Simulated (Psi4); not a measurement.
**C2H4Cl2 (1,2-dichloroethane): BP86/6-31G(d) (density fitting with cc-pvqz-jkfit, spherical functions, sweep point 5)**

What is the vertical ionisation energy of C2H4Cl2 (1,2-dichloroethane) at BP86/6-31G* (density fitting with cc-pvqz-jkfit, spherical functions, sweep point 5)? The job is set up through a Python script.

Program for the calculation: Psi4 1.11.

## Step 1: The molecule

C2H4Cl2 has 8 atoms, charge 0, and is taken as a singlet. SMILES: `ClCCCl`. The shape is that of a PBE0-D4/def2-TZVP optimisation. This is one conformer, not always the lowest.

Bond lengths: Cl1–C2 1.776 Å, C2–C3 1.504 Å, C3–Cl4 1.776 Å, C2–H5 1.091 Å, C2–H6 1.089 Å, C3–H7 1.091 Å, C3–H8 1.089 Å. Some angles: Cl1–C2–C3 112.5°, C2–C3–Cl4 112.5°, Cl1–C2–H5 107.0°, Cl1–C2–H6 107.4°, C3–C2–H5 109.3°, C3–C2–H6 111.2°, C2–C3–H7 109.3°, C2–C3–H8 111.2°, Cl4–C3–H7 107.0°, Cl4–C3–H8 107.4°.

## Step 2: A single-point energy at BP86/6-31G(d) (density fitting with cc-pvqz-jkfit, spherical functions, sweep point 5)

Contents of run.py:

```python
import psi4

psi4.set_memory(1600000000)
psi4.set_num_threads(1)
psi4.core.set_output_file('run.log', False)

geom = psi4.geometry("""
0 1
Cl    -2.043530     0.146710    -0.469250
C     -0.462920     0.562090     0.226000
C      0.627600    -0.371560    -0.222240
Cl     0.432340    -2.010930     0.432390
H     -0.226170     1.575680    -0.101920
H     -0.570340     0.551100     1.309740
H      1.589520     0.001780     0.133100
H      0.653500    -0.454880    -1.307840
units angstrom
symmetry c1
""")

psi4.set_options({
    'basis': '6-31G*',
    'puream': True,
    'scf_type': 'df',
    'dft_radial_points': 99,
    'dft_spherical_points': 590,
    'df_basis_scf': 'cc-pvqz-jkfit',
})

E, wfn = psi4.energy('bp86', molecule=geom, return_wfn=True)
print('E =', round(E, 9))
```

Command:

```
$ python run.py
```

run.log, shortened:

```text
[...]
  Running in c1 symmetry.
[...]
  Nuclear repulsion =  203.328104676692249
[...]
  Multiplicity = 1
[...]
  Nalpha       = 25
  Nbeta        = 25
[...]
    Number of basis functions: 72
[...]
   @DF-RKS iter   1:  -998.83985356804396    1.69088e-02   8.82332e-03 DIIS/ADIIS
[...]
   @DF-RKS iter   8:  -999.05955563912028   -1.31528e-08   3.86704e-07 DIIS
[...]
    Orbital Energies [Eh]
    ---------------------
    Doubly Occupied:
       1A   -100.715853     2A   -100.715837     3A     -9.980750
       4A     -9.980690     5A     -9.179828     6A     -9.179772
       7A     -7.005174     8A     -7.005167     9A     -6.993292
      10A     -6.993284    11A     -6.993035    12A     -6.993017
      13A     -0.820305    14A     -0.773370    15A     -0.668929
      16A     -0.568087    17A     -0.452169    18A     -0.444062
      19A     -0.404276    20A     -0.368902    21A     -0.364284
      22A     -0.274073    23A     -0.268808    24A     -0.261953
      25A     -0.258777
[...]
  @DF-RKS Final Energy:  -999.05955563912028
   => Energetics <=
    Nuclear Repulsion Energy =            203.3281046766922486
    One-Electron Energy =               -1780.4543743112026277
    Two-Electron Energy =                 647.0246722624785889
    DFT Exchange-Correlation Energy =     -68.9579582670884577
    Empirical Dispersion Energy =           0.0000000000000000
    VV10 Nonlocal Energy =                  0.0000000000000000
    Total Energy =                       -999.0595556391202763
[...]
 Multipole Moments:
 ------------------------------------------------------------------------------------
     Multipole            Electronic (a.u.)      Nuclear  (a.u.)        Total (a.u.)
 ------------------------------------------------------------------------------------
 L = 1.  Multiply by 2.5417464519 to convert [e a0] to [Debye]
 Dipole X            :         -3.1472190            3.8673445            0.7201255
 Dipole Y            :         -3.6414975            4.4746982            0.8332007
 Dipole Z            :         -0.0719904            0.0884654            0.0164751
 Magnitude           :                                                    1.1013971
[...]
```

Standard output:

```text
E = -999.059555639
```

Run time: 8.1 s. Hardware: 1 thread of Intel Xeon Platinum 8488C (Sapphire Rapids), shared host; peak memory 1 GiB.

## Step 3: The doublet cation, same level

Contents of c2h4cl2.py:

```python
import psi4

psi4.set_memory('1600 MB')
psi4.set_num_threads(1)
psi4.core.set_output_file('c2h4cl2.out', False)

geom = psi4.geometry("""
1 2
Cl    -2.043530     0.146710    -0.469250
C     -0.462920     0.562090     0.226000
C      0.627600    -0.371560    -0.222240
Cl     0.432340    -2.010930     0.432390
H     -0.226170     1.575680    -0.101920
H     -0.570340     0.551100     1.309740
H      1.589520     0.001780     0.133100
H      0.653500    -0.454880    -1.307840
units angstrom
symmetry c1
""")

options = {'basis': '6-31G*', 'reference': 'uks', 'puream': True, 'scf_type': 'df', 'dft_radial_points': 99, 'dft_spherical_points': 590, 'df_basis_scf': 'cc-pvqz-jkfit', 'maxiter': 100}
psi4.set_options(options)

result = psi4.energy("bp86")
print(f'total energy {result:.8f} hartree = {result * 27.211386:.5f} eV')
for k, v in sorted(psi4.core.scalar_variables().items()):
    print(f'{k:45s} {v:18.10f}')
```

Command:

```
$ python c2h4cl2.py
```

c2h4cl2.out, shortened:

```text
[...]
  Running in c1 symmetry.
[...]
  Nuclear repulsion =  203.328104676692249
[...]
  Multiplicity = 2
[...]
  Nalpha       = 25
  Nbeta        = 24
[...]
    Number of basis functions: 72
[...]
   @DF-UKS iter   1:  -998.48599478384972    3.70768e-01   8.52116e-03 ADIIS/DIIS
[...]
   @DF-UKS iter  15:  -998.68224395533105   -1.03990e-08   5.56300e-07 DIIS
[...]
   @S^2 Observed:                7.509838899E-01
[...]
    Orbital Energies [Eh]
    ---------------------
    Alpha Occupied:
       1A   -100.989794     2A   -100.989778     3A    -10.202210
       4A    -10.202152     5A     -9.451810     6A     -9.451754
       7A     -7.275106     8A     -7.275096     9A     -7.272341
      10A     -7.272330    11A     -7.262153    12A     -7.262141
      13A     -1.067193    14A     -1.030812    15A     -0.906582
      16A     -0.794169    17A     -0.679389    18A     -0.672678
      19A     -0.634507    20A     -0.602226    21A     -0.599430
      22A     -0.526002    23A     -0.524104    24A     -0.518909
      25A     -0.502863
    Alpha Virtual:
[...]
  @DF-UKS Final Energy:  -998.68224395533105
   => Energetics <=
    Nuclear Repulsion Energy =            203.3281046766922486
    One-Electron Energy =               -1768.0008991072602385
    Two-Electron Energy =                 634.5943415853389524
    DFT Exchange-Correlation Energy =     -68.6037911101019375
    Empirical Dispersion Energy =           0.0000000000000000
    VV10 Nonlocal Energy =                  0.0000000000000000
    Total Energy =                       -998.6822439553310460
[...]
 Multipole Moments:
 ------------------------------------------------------------------------------------
     Multipole            Electronic (a.u.)      Nuclear  (a.u.)        Total (a.u.)
 ------------------------------------------------------------------------------------
 L = 1.  Multiply by 2.5417464519 to convert [e a0] to [Debye]
 Dipole X            :         -3.1331480            3.8673445            0.7341965
 Dipole Y            :         -3.6252149            4.4746982            0.8494833
 Dipole Z            :         -0.0716722            0.0884654            0.0167933
 Magnitude           :                                                    1.1229195
[...]
```

Standard output:

```text
total energy -998.68224396 hartree = -27175.52803 eV
CURRENT ENERGY                                   -998.6822439553
CURRENT REFERENCE ENERGY                         -998.6822439553
DD SOLVATION ENERGY                                 0.0000000000
DFT FUNCTIONAL TOTAL ENERGY                      -998.6822439553
DFT TOTAL ENERGY                                 -998.6822439553
DFT VV10 ENERGY                                     0.0000000000
DFT XC ENERGY                                     -68.6037911101
GRID ELECTRONS ALPHA                               24.9999990842
GRID ELECTRONS BETA                                23.9999991239
GRID ELECTRONS TOTAL                               48.9999982080
NUCLEAR REPULSION ENERGY                          203.3281046767
ONE-ELECTRON ENERGY                             -1768.0008991073
PCM POLARIZATION ENERGY                             0.0000000000
PE ENERGY                                           0.0000000000
SCF ITERATION ENERGY                             -998.6822439553
SCF ITERATIONS                                     15.0000000000
SCF TOTAL ENERGY                                 -998.6822439553
TWO-ELECTRON ENERGY                               634.5943415853
XC GRID RADIAL POINTS                              99.0000000000
XC GRID SPHERICAL POINTS                          590.0000000000
XC GRID TOTAL POINTS                           433509.0000000000
```

It took 17 s on 1 thread of Intel Xeon Platinum 8488C (Sapphire Rapids), shared host; peak memory 1 GiB.

## Step 4: Results

Level: BP86/6-31G* (density fitting with cc-pvqz-jkfit, spherical functions, sweep point 5).

| quantity | value |
| --- | --- |
| singlet C2H4Cl2: total energy | -999.05956 Eh |
| singlet C2H4Cl2: dipole moment | 2.80 D |
| singlet C2H4Cl2: HOMO energy | -7.04 eV |
| singlet C2H4Cl2: LUMO energy | -0.52 eV |
| singlet C2H4Cl2: HOMO–LUMO gap | 6.52 eV |
| doublet cation: total energy | -998.68224 Eh |
| doublet cation: HOMO energy (highest over α and β) | -13.52 eV |
| doublet cation: LUMO energy (lowest over α and β) | -13.48 eV |
| doublet cation: ⟨S²⟩ | 0.751 |
| vertical ionisation energy (to the doublet cation) | 10.267 eV |

**Reading.** The vertical ionisation energy comes to 10.27 eV (991 kJ/mol). The negative HOMO energy of the first species, 7.04 eV, lies 3.23 eV below that difference.
